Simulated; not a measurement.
A nudged elastic band was laid between two geometries of CH4BCl (7 atoms, charge 0, multiplicity 1).

Method: RKS PBE-D4/def2-SVP.

```yaml
movable_images: 5
climbing_image: yes
spring: 5.0 eV/Å²
optimiser: quadratic models (default)
start_path: through a guess of the saddle point
force_threshold: 0.03 eV/Å
iteration_limit: 60
end_points: relaxed
```

First end point:

```xyz
7
Properties=species:S:1:pos:R:3
B 0.244 -0.048 0.368
H -0.063 -0.332 1.510
C 1.726 0.026 -0.107
H 2.208 -0.962 0.072
H 1.872 0.314 -1.165
H 2.286 0.731 0.548
Cl -1.102 0.270 -0.726
```

Last end point:

```xyz
7
Properties=species:S:1:pos:R:3
B -1.549 0.022 0.502
H 1.284 0.223 1.034
C 2.036 0.060 0.238
H 1.956 -0.978 -0.135
H 1.853 0.766 -0.593
H 3.049 0.227 0.649
Cl -1.457 -0.320 -1.196
```

Question: What changes between the two ends?

Answer: Bonds broken: B1–H2, B1–C3. Bonds formed: H2–C3. CH4BCl becomes BCl + CH4.

Question: What energy profile does the band end with?

Answer: The forces met the threshold. The highest image is number 2 of 0 to 6, 402.0 kJ/mol above the first end and 110.6 kJ/mol above the last; the last end lies 291.3 kJ/mol above the first. Neighbouring images differ by up to 4.1 eV, so the band resolves the path poorly. A vibrational analysis at the climbing image gives one clearly imaginary mode, 1200i cm⁻¹: a first-order saddle point. The orbitals stay closed-shell, which can raise the energy where a bond breaks towards radicals; this wasn't checked here.

| image | path coordinate (Å) | energy (kJ/mol) | B1–H2 (Å) | B1–C3 (Å) | H2–C3 (Å) |
| --- | --- | --- | --- | --- | --- |
| 0 | 0.00 | 0.0 | 1.22 | 1.56 | 2.44 |
| 1 | 1.20 | 2.7 | 1.21 | 1.56 | 2.45 |
| 2 | 2.41 | 402.0 | 1.26 | 2.13 | 1.49 |
| 3 | 2.84 | 337.2 | 1.57 | 2.45 | 1.19 |
| 4 | 3.28 | 301.7 | 1.99 | 2.87 | 1.12 |
| 5 | 3.72 | 292.8 | 2.42 | 3.26 | 1.11 |
| 6 | 4.15 | 291.3 | 2.89 | 3.59 | 1.11 |

Question: What is the geometry of the highest image?

Answer: 
```xyz
7
Properties=species:S:1:pos:R:3
B -0.350 0.077 0.535
H 0.731 0.278 1.146
C 1.728 0.024 0.071
H 1.786 -1.023 -0.281
H 1.724 0.756 -0.758
H 2.524 0.250 0.807
Cl -0.972 -0.362 -1.020
```

The band took 32 iterations and of the order of 110 core-seconds.

Time of the run: 110 s on 1 thread of Intel(R) Xeon(R) 6975P-C (Granite Rapids), on a shared host, peak memory 0.12 GiB.
